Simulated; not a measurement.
Geometry (Å), basis 6-31G:
```xyz
4

P     -0.07024     0.00692     0.01777
H      0.04481     1.54454     0.08074
H      1.29168    -0.12730    -0.32688
H     -0.28293    -1.52108    -0.02048
```

Output of a run of the program:

```
WARN dft: RAYON_NUM_THREADS=1 ignored (pool sized by the plan → 1); use --threads N
Functional definition: HF
integrals: 0.00 GiB planned
389 factors; integrals over basis functions are off by at most 3.6e-8 eV
mean field: 0.05 GiB planned
mean field evaluation 1: about -9313.5594 eV, gradient 6.0e0 eV
mean field evaluation 2: about -9313.5635 eV, gradient 6.1e0 eV
mean field evaluation 4: about -9314.0302 eV, gradient 7.8e-1 eV
mean field evaluation 8: about -9314.0447 eV, gradient 6.9e-3 eV
mean field -9314.04472496 eV, -342.2848303560 hartree, gradient 1.4e-6 eV, S^2 2.036563; 0 other end points of the search recorded, 0 dependent functions left out
mean field evaluation 16: about -9313.8188 eV, gradient 7.7e-1 eV
5 core orbitals not correlated
reference -9313.81882119 eV, -342.2765285454 hartree; 5, 3 occupied and 9, 11 virtual orbitals, 389 factors
configuration interaction: 0.10 GiB planned
state -9316.05458252 eV, -342.3586912592 hartree
Total energy: -9316.05458252 eV, -342.3586912592 hartree
```

**Question.** Write an input that produces this run.

**Answer.** Several could match; the one computed here: 
Input:
```yaml
crystal:
  periodic: [false, false, false]
  atoms:
    - {symbol: P, position_ang: [-0.07023712, 0.00692197, 0.01777448]}
    - {symbol: H, position_ang: [0.04480899, 1.54454469, 0.08074098]}
    - {symbol: H, position_ang: [1.29167634, -0.12729666, -0.32687660]}
    - {symbol: H, position_ang: [-0.28292848, -1.52107766, -0.02048154]}
basis:
  gaussian:
    orbitals: 6-31G
magnetization: {spin_polarized: true, initial_magnetization: 2}
correlation: {method: fci, electrons: outside_noble_gas}
```
